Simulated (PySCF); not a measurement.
# C3H5F3 (SMILES CC(F)C(F)F) at B2PLYP/3-21G

Aim: the vertical singlet–triplet gap of C3H5F3 at B2PLYP/3-21G, from 2 runs. The job is set up through a Python script.

Program for the calculation: PySCF 2.14.0.

### Step 1. The molecule

The species is C3H5F3 (11 atoms), meant as a singlet with charge 0. As SMILES, `CC(F)C(F)F`. The shape is that of a PBE0-D4/def2-TZVP optimisation. This is one conformer, not always the lowest.

Bond lengths: C1–C2 1.504 Å, C2–F3 1.384 Å, C2–C4 1.517 Å, C4–F5 1.357 Å, C4–F6 1.352 Å, C1–H7 1.090 Å, C1–H8 1.090 Å, C1–H9 1.091 Å, C2–H10 1.096 Å, C4–H11 1.094 Å. Some angles: C1–C2–F3 110.1°, C1–C2–C4 113.7°, F3–C2–C4 106.8°, C2–C4–F5 108.9°, C2–C4–F6 111.1°, F5–C4–F6 107.7°, C1–C2–H10 111.4°, F3–C2–H10 107.4°, C4–C2–H10 107.1°, C2–C1–H7 110.5°.

### Step 2. The energy at B2PLYP/3-21G

Contents of job.py:

```python
from pyscf import gto, dft, mp

mol = gto.Mole()
mol.atom = [
    ('C', (-0.101400, 1.165700, -0.532000)),
    ('C', (0.121700, -0.321300, -0.508300)),
    ('F', (1.396400, -0.619200, -0.957800)),
    ('C', (-0.010800, -0.936600, 0.872500)),
    ('F', (-1.308100, -0.862000, 1.263800)),
    ('F', (0.731600, -0.262000, 1.779100)),
    ('H', (0.626300, 1.670700, 0.103400)),
    ('H', (-0.002000, 1.536300, -1.552600)),
    ('H', (-1.105300, 1.398100, -0.172400)),
    ('H', (-0.586200, -0.841900, -1.162600)),
    ('H', (0.303300, -1.984900, 0.887400)),
]
mol.max_memory = 1860
mol.spin = 0
mol.basis = '3-21g'
mol.verbose = 3
mol.build()

calc0 = dft.RKS(mol, xc='0.53*HF + 0.47*B88, 0.73*LYP')
calc0.conv_tol = 1e-10
calc0.grids.level = 4
calc0.kernel()
if not calc0.converged:
    calc0 = calc0.newton().run(calc0.mo_coeff, calc0.mo_occ)

pt = mp.MP2(calc0, frozen=6).run()
energy = calc0.e_tot + 0.27 * pt.e_corr
print('PT2 part  %.8f' % (0.27 * pt.e_corr))
print('E = %.10f Eh' % energy)
```

Command:

```
$ OMP_NUM_THREADS=1 python job.py
```

Log:

```text
converged SCF energy = -413.918678112797
E(RMP2) = -414.672155739392  E_corr = -0.753477626594653
E(SCS-RMP2) = -414.662115900383  E_corr = -0.743437787585903
PT2 part  -0.20343896
E = -414.1221170720 Eh
```

Wall time 11 s (1 thread of Arm Neoverse V2, shared host); peak memory 0.34 GiB.

### Step 3. The triplet, same level

Contents of run.py:

```python
from pyscf import gto, dft, mp

mol = gto.M(
    atom='''
C     -0.191618     2.202854    -1.005334
C      0.229980    -0.607169    -0.960548
F      2.638814    -1.170118    -1.809980
C     -0.020409    -1.769917     1.648786
F     -2.471951    -1.628944     2.388236
F      1.382524    -0.495108     3.362012
H      1.183535     3.157165     0.195398
H     -0.003779     2.903186    -2.933989
H     -2.088714     2.642026    -0.325789
H     -1.107757    -1.590960    -2.196996
H      0.573154    -3.750917     1.676943
''',
    verbose=3,
    max_memory=1860,
    basis='3-21g',
    spin=2,
    charge=0,
    unit='bohr',
)

myscf = dft.UKS(mol, xc='0.53*HF + 0.47*B88, 0.73*LYP')
myscf.grids.level = 4
myscf.conv_tol = 1e-10
myscf.kernel()
if not myscf.converged:
    myscf = myscf.newton().run(myscf.mo_coeff, myscf.mo_occ)

pt = mp.MP2(myscf, frozen=6).run()
e_final = myscf.e_tot + 0.27 * pt.e_corr
print('PT2 part  %.8f' % (0.27 * pt.e_corr))
print(f'total energy: {e_final:.8f} hartree')
```

Command:

```
$ OMP_NUM_THREADS=1 python run.py
```

Log:

```text
WARN: HOMO 0.0879809147545938 >= LUMO -0.33178253246403

WARN: HOMO -0.0380589038404633 >= LUMO -0.225918622002037

WARN: HOMO -0.0239233026677281 >= LUMO -0.230738015980728

WARN: HOMO -0.0152112460974845 >= LUMO -0.209782938422041

WARN: HOMO -0.0197993668730163 >= LUMO -0.19880400311918

WARN: HOMO -0.0215559506012752 >= LUMO -0.197614659229402

WARN: HOMO -0.0233340846675221 >= LUMO -0.196387999739371

WARN: HOMO -0.0248113948563189 >= LUMO -0.194984949541205

WARN: HOMO -0.0258087135659748 >= LUMO -0.1937591735716

WARN: HOMO -0.0280443820907532 >= LUMO -0.192129563536417

WARN: HOMO -0.0302484838763544 >= LUMO -0.189551287054251

WARN: HOMO -0.0303304665401187 >= LUMO -0.190213410340065

WARN: HOMO -0.0315122353234845 >= LUMO -0.188928726243815

WARN: HOMO -0.031663888700824 >= LUMO -0.188788733000624

WARN: HOMO -0.0312189702840824 >= LUMO -0.189433890511736

WARN: HOMO -0.0318242442500649 >= LUMO -0.188715001487402

WARN: HOMO -0.0318747840416576 >= LUMO -0.188682217049873

WARN: HOMO -0.0317014460182792 >= LUMO -0.189035017361627

WARN: HOMO -0.0318333470359233 >= LUMO -0.188782817478141

WARN: HOMO -0.0319767470550758 >= LUMO -0.188774435457416

WARN: HOMO -0.0319523456599509 >= LUMO -0.188869587187392

WARN: HOMO -0.0319575403282633 >= LUMO -0.188906936616668

WARN: HOMO -0.0319607298915674 >= LUMO -0.188928366158874

WARN: HOMO -0.0319623951964809 >= LUMO -0.18893118213024

WARN: HOMO -0.0319637297143416 >= LUMO -0.188919482941505

WARN: HOMO -0.0319698898033325 >= LUMO -0.188917447140972

WARN: HOMO -0.0319715144178687 >= LUMO -0.188919580311338

WARN: HOMO -0.0319713576514706 >= LUMO -0.188919471326856

WARN: HOMO -0.0319712390957516 >= LUMO -0.188919839249233

converged SCF energy = -413.551151748661  <S^2> = 2.0080352  2S+1 = 3.005352
E(UMP2) = -414.349568986471  E_corr = -0.798417237809645
E(SCS-UMP2) = -414.324726509771  E_corr = -0.773574761110473
PT2 part  -0.21557265
total energy: -413.76672440 hartree
```

Run time: 45 s. Hardware: 1 thread of Arm Neoverse V2, shared host; peak memory 0.37 GiB.

### Step 4. What came out

At B2PLYP/3-21G, 6 core orbitals frozen:

| quantity | value |
| --- | --- |
| singlet: total energy | -414.12212 Eh |
| singlet: dipole moment (SCF part) | 1.52 D |
| singlet: HOMO energy (SCF part's orbitals) | -10.57 eV |
| singlet: LUMO energy (SCF part's orbitals) | 4.60 eV |
| singlet: HOMO–LUMO gap (SCF part's orbitals) | 15.17 eV |
| triplet: total energy | -413.76672 Eh |
| triplet: dipole moment (SCF part) | 1.57 D |
| triplet: HOMO energy (SCF part's orbitals) (highest over α and β) | -0.87 eV |
| triplet: ⟨S²⟩ | 2.008 |
| vertical energy of the triplet above the singlet | 9.671 eV |

What this shows: At this shape the triplet lies 9.67 eV (933 kJ/mol) above the singlet.
